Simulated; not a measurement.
1T (CdI2-type) HfSe2, treated with r²SCAN (plane waves, PAW).

Settings: plane-wave cutoff 560 eV, 12×12×6 k mesh (along the axes of the cell as run), Fermi–Dirac smearing 0.01 eV, scalar-relativistic PAW data made under PBE.

Cell (relaxed at this level):

HfSe₂ is modelled in the trigonal space group P-3m1 (No. 164), the CdI2 type structure, Pearson symbol hP3. Cell: a = 3.7728 Å, b = 3.7728 Å, c = 6.4594 Å, α = 90.00°, β = 90.00°, γ = 120.00°. Hf on 1a has 6 Se at 2.675 Å (octahedral). Se on 2d sees 3 Hf at 2.675 Å (trigonal pyramidal). (Neighbours: up to the widest gap in distance over summed covalent radii, below 1.35, at either atom; cation-cation and far metal-metal contacts left out.)

Question: What does this level give for the bulk modulus, band gap and smallest direct gap on the k points sampled?

Answer: 
* **bulk modulus**: 15.0 GPa
* **band gap**: 0.90 eV
* **smallest direct gap on the k points sampled**: 1.80 eV

Note: for a layered or molecular solid the relaxed cell lies over 5 % above the published volume, where the minimum can be shallow; the cell comes from a level without a dispersion term, which matters for the spacing of layers, chains or molecules; the bulk modulus comes from volumes at which shape and atoms were relaxed.

Spin–orbit coupling is not included.

Static lattice: no zero-point or thermal effects.

Computing time: very roughly 12 core-minutes.
